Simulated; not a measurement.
System: carbon monosulfide, CS, net charge 0, singlet state. 
Structure (B3LYP-D3(BJ)/def2-TZVP minimum search):
```
C
S 1 1.5320
```
Charge 0, spin multiplicity 1.

Wanted: vertical triplet-singlet gap (E(triplet) - E(singlet); each state is the SCF solution reached for its spin; the UHF <S^2> is 2.38 for the triplet (pure: 2.00); for the triplet T1 is 0.067), in kcal/mol. Conventions: valence correlation only, UHF/UKS for unpaired electrons, spin-orbit terms neglected. No relativistic terms. Basis-set limits of correlation are two-point, X^-3; Hartree-Fock from the larger set. [CCSD(T)-MP2]/basis is that difference in the basis named.

```
level                                                                      program  vertical triplet-singlet gap (kcal/mol)
-------------------------------------------------------------------------  -------  ---------------------------------------
HF/def2-SVPD                                                               unnamed                                     51.1
HF/def2-TZVPPD                                                             unnamed                                     51.7
SVWN5/def2-TZVPD                                                           unnamed                                     77.6
PBE/def2-TZVPD                                                             unnamed                                     75.2
CAM-B3LYP/def2-TZVPD                                                       unnamed                                     76.1
wB97X-V/def2-TZVPD                                                         unnamed                                        ?
MP2/def2-TZVPPD                                                            unnamed                                        ?
MP2/CBS(def2-TZVPPD,def2-QZVPPD)                                           unnamed                                     94.0
RI-MP2/aug-cc-pV(T+d)Z                                                     unnamed                                     92.3
RI-MP2/CBS(def2-TZVPPD,def2-QZVPPD)                                        unnamed                                     94.0
SCS-MP2/aug-cc-pV(D+d)Z                                                    unnamed                                     94.0
SCS-MP2/aug-cc-pV(T+d)Z                                                    unnamed                                     96.2
SCS-MP2/aug-cc-pV(Q+d)Z                                                    unnamed                                     97.5
SCS-MP2/def2-QZVPPD                                                        unnamed                                        ?
CCSD/aug-cc-pV(Q+d)Z                                                       unnamed                                     77.3
CCSD/CBS(aug-cc-pV(T+d)Z,aug-cc-pV(Q+d)Z)                                  unnamed                                     77.6
CCSD(T)/aug-cc-pV(T+d)Z                                                    unnamed                                     80.4
CCSD(T)/aug-cc-pV(Q+d)Z                                                    unnamed                                     80.5
RI-MP2/CBS(def2-TZVPPD,def2-QZVPPD)+[CCSD(T)-MP2]/def2-TZVPPD              unnamed                                     82.4
RI-MP2/CBS(aug-cc-pV(T+d)Z,aug-cc-pV(Q+d)Z)+[CCSD(T)-MP2]/aug-cc-pV(Q+d)Z  unnamed                                        ?
CCSD(T)/CBS(aug-cc-pV(T+d)Z,aug-cc-pV(Q+d)Z)                               unnamed                                        ?
```

Q: Complete the blanks.

A: 
- wB97X-V/def2-TZVPD, vertical triplet-singlet gap (kcal/mol): 78.9
- MP2/def2-TZVPPD, vertical triplet-singlet gap (kcal/mol): 92.0
- SCS-MP2/def2-QZVPPD, vertical triplet-singlet gap (kcal/mol): 97.3
- RI-MP2/CBS(aug-cc-pV(T+d)Z,aug-cc-pV(Q+d)Z)+[CCSD(T)-MP2]/aug-cc-pV(Q+d)Z, vertical triplet-singlet gap (kcal/mol): 81.3
- CCSD(T)/CBS(aug-cc-pV(T+d)Z,aug-cc-pV(Q+d)Z), vertical triplet-singlet gap (kcal/mol): 80.7
